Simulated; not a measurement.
Level of theory: frozen-core CCSD(T)/cc-pVTZ // PBE0-D3(BJ)/def2-TZVP.

Input:
```yaml
crystal:
  periodic: [false, false, false]
  atoms:
    - { symbol: S, position_ang: [0.672822, -0.000003, -0.000002] }
    - { symbol: H, position_ang: [-0.672822, 0.000003, 0.000002] }
basis:
  gaussian: { orbitals: cc-pVTZ }
correlation:
  method: ccsd_t
magnetization:
  spin_polarized: true
  initial_magnetization: 1
```

Output:

```
WARN dft: RAYON_NUM_THREADS=2 ignored (pool sized by the plan → 2); use --threads N
Functional definition: HF
269 factors; integrals over basis functions are off by at most 1.4e-3 eV
mean field evaluation 1: about -10832.5790 eV, gradient 6.6e0 eV
mean field evaluation 2: about -10832.5801 eV, gradient 6.6e0 eV
mean field evaluation 4: about -10832.9801 eV, gradient 8.2e-1 eV
mean field evaluation 8: about -10832.9883 eV, gradient 1.3e-3 eV
mean field evaluation 16: about -10832.0979 eV, gradient 9.2e0 eV
mean field evaluation 32: about -10832.9880 eV, gradient 1.3e-1 eV
mean field -10832.98829990 eV, -398.1049771581 hartree, gradient 8.6e-6 eV, S^2 0.763120; 2 other end points of the search recorded, 0 dependent functions left out
5 core orbitals not correlated
reference -10832.98829990 eV, -398.1049771581 hartree; 4, 3 occupied and 39, 40 virtual orbitals, 269 factors
second order -4.11799794 eV of doubles, -0.00000000 eV of singles
cycle   1  -4.61692481 eV  change   -5.0e-1 eV  update   4.7e-2
cycle   2  -4.77987439 eV  change   -1.6e-1 eV  update   1.6e-2
cycle   3  -4.78931404 eV  change   -9.4e-3 eV  update   4.1e-3
cycle   4  -4.78939990 eV  change   -8.6e-5 eV  update   1.1e-3
cycle   5  -4.78910524 eV  change    2.9e-4 eV  update   4.0e-4
cycle   6  -4.78919410 eV  change   -8.9e-5 eV  update   1.2e-4
cycle   7  -4.78921315 eV  change   -1.9e-5 eV  update   3.5e-5
cycle   8  -4.78920946 eV  change    3.7e-6 eV  update   1.1e-5
cycle   9  -4.78920807 eV  change    1.4e-6 eV  update   2.9e-6
perturbative correction -0.16607831 eV, -0.0061032653 hartree
Total energy: -10837.94358628 eV, -398.2870805736 hartree
```

Cost: roughly 1.3 core-seconds.
